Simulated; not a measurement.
Reaction (substitution at a C–C bond): `C=CC=C(F)F` + `CCS` → `C=CSCC` + `C=C(F)F`

Program: an electronic-structure code. Geometries: PBE0-D4/def2-TZVP. ΔE: electronic, gas phase. CCSD(T)/CBS adds triple-zeta CCSD(T) − MP2 to the extrapolated MP2 energy (def2 sets, frozen cores). Functionals use def2-TZVPP. One conformer a species, not always the lowest.

```json
{"level": "PBE-D4", "ΔE (kcal/mol)": "3.1", "difference from CCSD(T)/CBS": "-0.2"}
{"level": "ωB97X-V", "ΔE (kcal/mol)": "3.4", "difference from CCSD(T)/CBS": "0.1"}
{"level": "B2PLYP", "ΔE (kcal/mol)": "4.2", "difference from CCSD(T)/CBS": "0.9"}
{"level": "PBE", "ΔE (kcal/mol)": "4.1", "difference from CCSD(T)/CBS": "0.8"}
{"level": "HF/def2-TZVPP", "ΔE (kcal/mol)": "6.6", "difference from CCSD(T)/CBS": "3.3"}
{"level": "SCS-MP2/def2-TZVPP", "ΔE (kcal/mol)": "3.7", "difference from CCSD(T)/CBS": "0.4"}
{"level": "CCSD/def2-TZVPP", "ΔE (kcal/mol)": "4.4", "difference from CCSD(T)/CBS": "1.1"}
{"level": "HF/def2-QZVPP", "ΔE (kcal/mol)": "6.7", "difference from CCSD(T)/CBS": "3.4"}
{"level": "MP2/def2-QZVPP", "ΔE (kcal/mol)": "2.6", "difference from CCSD(T)/CBS": "-0.7"}
{"level": "HF/CBS(def2)", "ΔE (kcal/mol)": "6.7", "difference from CCSD(T)/CBS": "3.4"}
{"level": "CCSD(T)/CBS", "ΔE (kcal/mol)": "3.3", "difference from CCSD(T)/CBS": "0"}
```

Largest T1 diagnostic among the species: 0.012.

The D4 term adds −1.6 kcal/mol with B3LYP and −0.9 kcal/mol with PBE0; it sums over pairs of atoms, weighted by their polarisabilities, and B3LYP, whose exchange is more repulsive, gets the larger term. In def2-TZVPP, CCSD(T) changes the Hartree–Fock value by −2.8 kcal/mol (the triples alone add −0.5 kcal/mol) and MP2 changes it by −3.7 kcal/mol.

B3LYP here is the variant with VWN-RPA as its local correlation; programs differ in this.

CCSD(T)/CBS has its own doubt, a few kJ/mol and more with outer-core shells, so smaller differences from it don't rank the levels.

Wall times of runs on species here (6 to 13 atoms): PBE-D4/def2-TZVPP single point (4 runs), 1.7 to 12 s each on 2 to 4 threads, plus one NVIDIA H100 GPU for one of the runs; PBE0-D4/def2-TZVP vibrational analysis (3 runs), 50 s to 1.8 min each on 2 to 4 threads. They ran on AMD EPYC 7R13 or Intel Xeon Platinum 8259CL (where recorded). Some hosts and some GPUs were shared, and the program was a development build.
